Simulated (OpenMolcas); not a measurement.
**One shape, several levels: MgO (magnesium oxide)**

We compute a comparison of 3 runs (HF/ANO-R0, CASSCF(2,2)/ANO-R2, CASSCF(4,3)/ANO-R2) of MgO (magnesium oxide). 

Program for the calculation: OpenMolcas 26.06.

## (1) The structure to begin with

The species is MgO (2 atoms), meant as a singlet with charge 0. As SMILES, `[O]=[Mg]`. Geometry: relaxed at PBE0-D4/def2-TZVP.

Bond lengths: O1–Mg2 1.733 Å.

## (2) The energy at HF/ANO-R0 (sfX2C) (run 1)

Contents of step1.inp:

```
>>> EXPORT MOLCAS_PRINT=2

&gateway
 coord
 2
 angstrom
 O        0.000000       0.000000      -0.045320
 Mg       0.000000       0.000000       1.687290
 basis
 ANO-R0
 group
 NoSym

&seward

&scf
 prorbitals
 1 1
```

Run with:

```bash
$ export MOLCAS_MEM=1860
$ pymolcas step1.inp > step1.log
```

Standard output:

```text
--- Start Module: gateway ---
[...]
--- Stop Module: gateway /rc=_RC_ALL_IS_WELL_ ---
--- Start Module: seward ---
[...]
      Basis functions           11
--- Stop Module: seward /rc=_RC_ALL_IS_WELL_ ---
--- Start Module: scf ---
[...]
       Convergence after   8 Iterations
[...]
::    Total SCF energy                               -274.5052251713
[...]
      Total spin, S                                     0.0000000000
[...]
      Total electronic charge=   20.000000
      Total            charge=   -0.000000
[...]
      Dipole Moment (debye):
      Origin of the operator (angstrom)=    0.0000    0.0000    0.9941
                   X=  4.4671E-14               Y= -5.1587E-14               Z=  1.2591E+00           Total=  1.2591E+00
      Quadrupole Moment (debye*angstrom):
[...]
--- Stop Module: scf /rc=_RC_ALL_IS_WELL_ ---
[...]
```

Run time: 1.8 s. Hardware: 1 thread of Arm Neoverse V1, shared host; peak memory 0.37 GiB.

## (3) A single-point energy at CASSCF(2,2)/ANO-R2 (sfX2C, RICD fitting) (run 2)

Contents of step2.input:

```
* MgO CASSCF
>>> EXPORT MOLCAS_PRINT=2
&GATEWAY
Coord
2
angstrom
O        0.000000       0.000000      -0.045320
Mg       0.000000       0.000000       1.687290
Basis = ANO-R0
Group = NoSym
&SEWARD
&RASSCF
FileOrb = $CurrDir/step1.ScfOrb
Spin = 1
Nactel = 2 0 0
Inactive = 9
Ras2 = 2
OrbListing = Nothing
>>> COPY $Project.RunFile RUNFIL1
>>> COPY $Project.RasOrb INPORB
&GATEWAY
Coord
2
angstrom
O        0.000000       0.000000      -0.045320
Mg       0.000000       0.000000       1.687290
Basis = ANO-R2
Group = NoSym
RICD
&SEWARD
>>> COPY $Project.RunFile RUNFIL2
&EXPBAS
&RASSCF
FileOrb = $Project.ExpOrb
Spin = 1
Nactel = 2 0 0
Inactive = 9
Ras2 = 2
OrbListing = Nothing
OrbAppear = Compact
```

Run with:

```bash
$ export MOLCAS_MEM=1860
$ pymolcas step2.input > step2.log
```

Standard output:

```text
--- Start Module: gateway ---
[...]
--- Stop Module: gateway /rc=_RC_ALL_IS_WELL_ ---
[...]
      Basis functions           11
[...]
      Number of active orbitals                  2
[...]
      Spin quantum number                      0.0
[...]
      Active orbitals                            2
[...]
      Number of CSFs                             3
[...]
      Number of root(s) required                 1
[...]
      Convergence after 11 iterations
[...]
      printout of CI-coefficients larger than  0.05 for root  1
      energy=    -274.523330
      conf/sym  11     Coeff  Weight
             1  20   0.98995 0.98000
             3  02  -0.14143 0.02000
      Natural orbitals and occupation numbers for root  1
      sym 1:   1.959994   0.040006
      ************************************************************************************************************************
      *                                                    Final results                                                     *
[...]
::    RASSCF root number  1 Total energy:   -274.52332969
[...]
      Basis functions           85
[...]
--- Start Module: expbas ---
[...]
--- Stop Module: expbas /rc=_RC_ALL_IS_WELL_ ---
--- Start Module: rasscf ---
[...]
      Convergence after 16 iterations
[...]
      Natural orbitals and occupation numbers for root  1
      sym 1:   1.509650   0.490350
      ************************************************************************************************************************
      *                                                    Final results                                                     *
[...]
::    RASSCF root number  1 Total energy:   -274.82247003
[...]
      Total electronic charge=   20.000000
      Total            charge=   -0.000000
[...]
      Dipole Moment (debye):
      Origin of the operator (angstrom)=    0.0000    0.0000    0.9941
                   X=  4.3511E-06               Y=  1.1177E-05               Z=  4.3115E+00           Total=  4.3115E+00
      Quadrupole Moment (debye*angstrom):
[...]
--- Stop Module: rasscf /rc=_RC_ALL_IS_WELL_ ---
[...]
```

Wall time 9.6 s (1 thread of Arm Neoverse V1, shared host); peak memory 0.37 GiB.

## (4) A single-point energy at CASSCF(4,3)/ANO-R2 (sfX2C, RICD fitting) (run 3)

Contents of step2.inp:

```
* MgO CASSCF

&GATEWAY
 Coord
 2
 angstrom
 O        0.000000       0.000000      -0.045320
 Mg       0.000000       0.000000       1.687290
 Basis = ANO-R0
 Group = NoSym

&SEWARD

&RASSCF
 FileOrb = $CurrDir/step1.ScfOrb
 Spin = 1
 Nactel = 4 0 0
 Inactive = 8
 Ras2 = 3
 OrbListing = Nothing
>>> COPY $Project.RunFile RUNFIL1
>>> COPY $Project.RasOrb INPORB

&GATEWAY
 Coord
 2
 angstrom
 O        0.000000       0.000000      -0.045320
 Mg       0.000000       0.000000       1.687290
 Basis = ANO-R2
 Group = NoSym
 RICD

&SEWARD
>>> COPY $Project.RunFile RUNFIL2

&EXPBAS

&RASSCF
 FileOrb = $Project.ExpOrb
 Spin = 1
 Nactel = 4 0 0
 Inactive = 8
 Ras2 = 3
 OrbListing = Nothing
 OrbAppear = Compact
```

Run with:

```bash
$ export MOLCAS_MEM=1860
$ pymolcas step2.inp > step2.log
```

Standard output:

```text
--- Start Module: gateway ---
[...]
--- Stop Module: gateway /rc=_RC_ALL_IS_WELL_ ---
[...]
      Basis functions           11
[...]
      Number of active orbitals                  3
[...]
      Spin quantum number                      0.0
[...]
      Active orbitals                            3
[...]
      Number of CSFs                             6
[...]
      Number of root(s) required                 1
[...]
      Convergence after 10 iterations
[...]
      printout of CI-coefficients larger than  0.05 for root  1
      energy=    -274.534593
      conf/sym  111     Coeff  Weight
             1  220  -0.90199 0.81359
             3  202   0.10690 0.01143
             6  022   0.41831 0.17498
      Natural orbitals and occupation numbers for root  1
      sym 1:   1.650030   1.977144   0.372826
      ************************************************************************************************************************
      *                                                    Final results                                                     *
[...]
::    RASSCF root number  1 Total energy:   -274.53459267
[...]
      Basis functions           85
[...]
--- Start Module: expbas ---
[...]
--- Stop Module: expbas /rc=_RC_ALL_IS_WELL_ ---
--- Start Module: rasscf ---
[...]
      Convergence after 15 iterations
[...]
      Natural orbitals and occupation numbers for root  1
      sym 1:   1.999666   1.511348   0.488986
      ************************************************************************************************************************
      *                                                    Final results                                                     *
[...]
::    RASSCF root number  1 Total energy:   -274.82252756
[...]
      Total electronic charge=   20.000000
      Total            charge=   -0.000000
[...]
      Dipole Moment (debye):
      Origin of the operator (angstrom)=    0.0000    0.0000    0.9941
                   X=  8.2378E-05               Y= -1.4099E-05               Z=  4.3119E+00           Total=  4.3119E+00
      Quadrupole Moment (debye*angstrom):
[...]
--- Stop Module: rasscf /rc=_RC_ALL_IS_WELL_ ---
[...]
```

Wall time 9.3 s (1 thread of Arm Neoverse V1, shared host); peak memory 0.37 GiB.

## (5) The series

```
run                                     level  integral approximation      active rule  inactive  energy (Eh)  dipole moment (D) of the reference  wall time
  1                         HF/ANO-R0 (sfX2C)                    none                –         –  -274.505225                                1.26      1.8 s
  2  CASSCF(2,2)/ANO-R2 (sfX2C, RICD fitting)                    RICD  frontier window         9  -274.822470                                4.31      9.6 s
  3  CASSCF(4,3)/ANO-R2 (sfX2C, RICD fitting)                    RICD  frontier window         8  -274.822528                                4.31      9.3 s
```

## (6) Outcome

```
                                                 quantity          value
                  run 3, CASSCF(4,3)/ANO-R2: total energy  -274.82253 Eh
run 3, CASSCF(4,3)/ANO-R2: dipole moment (CASSCF density)         4.31 D
```

In words: The dipole moment runs from 1.26 D (HF/ANO-R0) to 4.31 D (CASSCF(4,3)/ANO-R2). The two ends differ in method and basis. In run 1 the basis is minimal, so dipoles, gaps and forces are rough. All runs together took 21 s, the longest 9.6 s.
